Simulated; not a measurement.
A run for the program: R-CCSD(T)/aug-cc-pV(D+d)Z on CH4S (SMILES CS) with ghost functions, monomers drawn apart or pushed together. Files ending in .json are basis or fitting sets from the Basis Set Exchange.

Input:
```yaml
crystal:
  periodic: [false, false, false]
  atoms:
    - {symbol: C, position_ang: [-0.72359240, -1.43319239, 5.71962010]}
    - {symbol: S, position_ang: [-0.77343622, 0.35932181, 6.05083480]}
    - {symbol: H, position_ang: [-0.31552644, -1.97526082, 6.56948382]}
    - {symbol: H, position_ang: [-1.75716774, -1.74028905, 5.56922853]}
    - {symbol: H, position_ang: [-0.15640062, -1.64606541, 4.81597072]}
    - {symbol: H, position_ang: [0.54611691, 0.53296924, 6.23155109]}
basis:
  gaussian:
    orbitals: aug-cc-pV_D+d_Z.json
    ghost_atoms:
      - {symbol: S, position_ang: [0.59624197, 0.39125548, 0.22883725]}
      - {symbol: H, position_ang: [0.16097036, 0.80605790, 1.43809472]}
      - {symbol: H, position_ang: [-0.63877004, 0.04382232, -0.16652665]}
magnetization: {spin_polarized: false}
correlation: {method: ccsd_t, electrons: outside_noble_gas}
scf: {lower_state_search: off}
```

Task: Give the final energy of this run.

Result: -438.0853 hartree (reference determinant -437.7345, T1 diagnostic 0.010).

Task: How many basis functions does it have, and what does it roughly cost on one machine?

Result: 141 functions; around 10 core-seconds (rough).
